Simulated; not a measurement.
A nudged elastic band was laid between two geometries of H4Si + H6Si2 (13 atoms, charge 0, multiplicity 1).

The calculation used RKS PBE0-D4/6-31G* in the program.

```
movable images  : 5
climbing image  : yes
spring          : 5.0 eV/Å²
optimiser       : quadratic models (default)
start path      : through a guess of the saddle point
force threshold : 0.03 eV/Å
iteration limit : 60
end points      : relaxed
```

Initial state:

```xyz
13
Properties=species:S:1:pos:R:3
Si -0.311 0.372 -0.440
H -0.946 1.211 0.616
H 1.058 0.002 0.021
H -0.176 1.194 -1.677
Si -1.599 -1.532 -0.876
H -1.851 -2.294 0.379
H -2.913 -1.138 -1.460
H -0.905 -2.429 -1.845
Si 1.626 -2.716 1.644
H 1.172 -3.103 0.279
H 2.845 -1.868 1.538
H 1.940 -3.942 2.428
H 0.543 -1.950 2.322
```

Final state:

```xyz
13
Properties=species:S:1:pos:R:3
Si 0.570 -0.691 -0.464
H -1.194 -0.064 2.597
H 1.429 -0.354 -1.637
H 0.275 0.581 0.258
Si -1.430 -1.646 -1.213
H -2.335 -1.916 -0.059
H -2.134 -0.744 -2.168
H -1.151 -2.939 -1.901
Si 1.727 -2.161 0.940
H 0.845 -2.614 2.056
H 2.155 -3.362 0.164
H 2.940 -1.515 1.523
H -1.215 -0.769 2.833
```

What changes between the two ends?

Bonds broken: Si1–H2, Si9–H13. Bonds formed: Si1–Si9, H2–H13. H4Si + H6Si2 becomes H2 + H8Si3.

What energy profile does the band end with?

The run converged. The highest image is number 3 of 0 to 6, 3.33 eV above the first end and 3.24 eV above the last; the last end lies 0.09 eV above the first. Neighbouring images differ by up to 3.3 eV, so the band resolves the path poorly. A vibrational analysis at the climbing image gives one clearly imaginary mode, 1732i cm⁻¹: a first-order saddle point. The orbitals stay closed-shell, which can raise the energy where a bond breaks towards radicals; this wasn't checked here.

| image | path coordinate (Å) | energy (eV) | Si1–H2 (Å) | Si9–H13 (Å) | Si1–Si9 (Å) |
| --- | --- | --- | --- | --- | --- |
| 0 | 0.00 | 0.00 | 1.49 | 1.49 | 4.20 |
| 1 | 2.60 | 0.01 | 1.49 | 1.49 | 4.39 |
| 2 | 5.20 | 0.01 | 1.49 | 1.49 | 3.92 |
| 3 | 7.80 | 3.33 | 1.72 | 1.89 | 2.62 |
| 4 | 9.00 | 0.61 | 2.53 | 2.55 | 2.36 |
| 5 | 10.20 | 0.12 | 3.33 | 3.28 | 2.34 |
| 6 | 11.40 | 0.09 | 3.59 | 3.76 | 2.34 |

What is the geometry of the highest image?


```xyz
13
Properties=species:S:1:pos:R:3
Si 0.096 -0.247 0.087
H -1.138 -0.406 1.268
H 1.522 -0.256 -0.464
H -0.115 1.235 0.213
Si -1.212 -1.680 -1.212
H -1.781 -2.711 -0.298
H -2.329 -0.942 -1.864
H -0.397 -2.346 -2.266
Si 1.261 -2.195 1.401
H 0.642 -3.158 2.364
H 1.677 -2.924 0.169
H 2.454 -1.563 2.028
H -0.198 -1.001 1.502
```

Time of the run: 14 min on 1 thread of Intel(R) Xeon(R) Platinum 8488C (Sapphire Rapids) (shared host), peak memory 0.18 GiB.
